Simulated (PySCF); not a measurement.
Identify the unknown among the candidates.

| technique | computed result |
| --- | --- |
| UV, first state | lowest singlet excitation: 5.90 eV (210 nm, f = 0.001) [TDDFT CAM-B3LYP/def2-SVPD] |
| UV, strongest line | among the 8 lowest singlet transitions: S4 at 7.41 eV (167 nm, f = 0.213) [TDDFT CAM-B3LYP/def2-SVPD] |
| Polarisability | 49.5 au [CAM-B3LYP/def2-SVPD] |
| Triplet | lowest triplet excitation (Tamm–Dancoff): 5.42 eV [TDA CAM-B3LYP/def2-SVPD] |
| Rotational structure | rotational constants A, B, C: 9.943, 3.932, 2.921 GHz [GFN2-xTB] |
| Dipole | 3.97 D [CAM-B3LYP/def2-SVPD] |

Gas-phase values; electronic properties from PySCF, density fitting. Levels stand in brackets. Geometry: GFN2-xTB, one conformer, isolated molecule.

Problem. Which candidate is it?
A. `CN(C)C=O`
B. `C1OCOCO1`
C. `CNC(C)=O`

Solution. C. It is `CNC(C)=O`. Numbering: `[CH3:1][NH:2][C:3]([CH3:4])=[O:5]`. Its formula, C3H7NO, gives 1 degree of unsaturation: 0 rings and 1 π bond in the structure found. The optimised geometry has point group Cs and is an asymmetric top.

The others, at the same levels:
- `CN(C)C=O` fails: its computed lowest triplet excitation (Tamm–Dancoff) is 5.13 eV (against 5.42 eV), strongest line among the 8 lowest singlet transitions is S3 at 7.06 eV (176 nm, f = 0.202) (against S4 at 7.41 eV) and rotational constant A is 9.177 GHz (against 9.943 GHz).
- `C1OCOCO1` fails: its computed lowest singlet excitation is 8.05 eV (154 nm, f = 0.044) (against 5.90 eV), lowest triplet excitation (Tamm–Dancoff) is 7.76 eV (against 5.42 eV) and strongest line among the 8 lowest singlet transitions is S4 at 8.70 eV (143 nm, f = 0.165) (against S4 at 7.41 eV).

Each candidate is one conformer, not necessarily the lowest. The conformers computed, where there is a choice (atom-mapped SMILES and torsion angles):
- `[CH3:1][NH:2][C:3]([CH3:4])=[O:5]`: C1–N2–C3–C4 180°
- `[CH3:1][N:2]([CH3:3])[CH:4]=[O:5]`: C1–N2–C4–O5 180°

Timing: 3 timed runs behind this (TDDFT CAM-B3LYP/def2-SVPD; inputs of 12 atoms) needed 15 to 25 s of wall time each, on one thread (processor not recorded).
